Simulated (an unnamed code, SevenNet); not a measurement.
# Chalcopyrite AgAlSe₂: properties by level of theory

| level (code) | equilibrium lattice constant a (Å) | lattice parameter c (Å) | bulk modulus (GPa) |
|---|---|---|---|
| SevenNet-l3i5 (SevenNet) | 6.055 | 11.073 | 51.4 |
| LDA (unnamed code) | ? | 10.977 | 68.4 |
| PBE (unnamed code) | 6.029 | ? | ? |

Q: Complete the blanks.

A: 
- LDA (unnamed code), equilibrium lattice constant a (Å): 5.826
- PBE (unnamed code), lattice parameter c (Å): 11.122
- PBE (unnamed code), bulk modulus (GPa): 52.7

The unnamed code's density-functional and Hartree–Fock values are scalar-relativistic unless marked +SOC, with PAW data made under PBE.

Computed values are for the static lattice.
